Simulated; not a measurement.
Species: C3H4, SMILES `[CH]C=C` (charge 0, multiplicity 3).

Problem. Give a relaxed geometry from PBE0-D3(BJ)/def2-TZVP.

Solution. Several could match; the one computed here: the end point of this relaxation (other conformers can exist; outside a Z-matrix the atoms follow the SMILES, hydrogens last).
Cartesian coordinates (Å) in one orientation:
```xyz
7

C      1.447    -0.210    -0.259
C      0.337     0.422     0.213
C     -0.959    -0.030     0.073
H      1.653    -1.120    -0.803
H      0.491     1.363     0.742
H     -1.178    -0.959    -0.441
H     -1.791     0.534     0.475
```
